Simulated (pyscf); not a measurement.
This saddle point was located with ωB97X-D3(BJ)/def2-SVP in PySCF.

```
Al
H 1 1.5847
H 1 1.5847 2 125.22
N 1 1.9124 2 114.47 3 -151.45
H 4 1.0184 1 122.25 2 2.64
H 4 1.0184 5 109.34 1 -152.83
H 4 1.4245 5 115.90 6 -133.18
H 7 0.9980 4 146.71 5 -114.96
```

Surface: singlet, charge 0. Lowest wavenumbers (cm⁻¹): 1312i, 299, 416, 604, 625.

Problem. Name the species on either side of this saddle.

Solution. H₂N–AlH₂ (SMILES [NH2][AlH2]) + H₂ (SMILES [H][H]) ⇌ NH₃ (SMILES N) + AlH₃ (SMILES [AlH3]), a four-centre exchange read from left to right: Al–N, H–H broken and H–N, Al–H formed. At ωB97M-D3(BJ)/def2-TZVP it lies +20.7 kcal/mol from the left side and +1.2 kcal/mol from the right (each side as separated species at their lowest minima found). On the product side the descent ends in an adduct with a Al–N contact (not fully relaxed), 31.9 kcal/mol under the separated species and 31.8 kcal/mol under the saddle at ωB97X-D3(BJ)/def2-TZVP. What is counted as broken (Al–N) persists as a longer contact in the product adduct; parting that adduct is a step of its own. At the saddle there is also a short Al–H contact that neither side keeps. This is the saddle that the search found; another between the same sides may lie lower.
